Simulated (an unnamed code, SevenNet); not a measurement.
**How the volume per atom of 1T (CdI2-type) ZrSe2 moves with the method**

No measured value is used here.

```
level (code)     value (Å³/atom)
---------------  ---------------
SevenNet-0                 28.63
LDA (unnamed code)               23.43
PBE (unnamed code)                 [?]
PBE-D4 (unnamed code)            24.90
```

Some entries are withheld; supply them.


- PBE (unnamed code), value (Å³/atom): 28.69

SevenNet-0: the cell has nearly the shape of PBE's, with the same wide spacing of the layers. LDA: LDA has no dispersion term either, though it tends to give short spacings of layers, chains or molecules. PBE: for a layered or molecular solid the relaxed cell lies over 5 % above the published volume, where the minimum can be shallow. PBE: the cell comes from a level without a dispersion term, which matters for the spacing of layers, chains or molecules. The unnamed code's density-functional and Hartree–Fock values are scalar-relativistic unless marked +SOC, with PAW data made under PBE.

Machine-learned potentials (SevenNet-0) are trained on DFT data: a solid inside that data is no test of them.
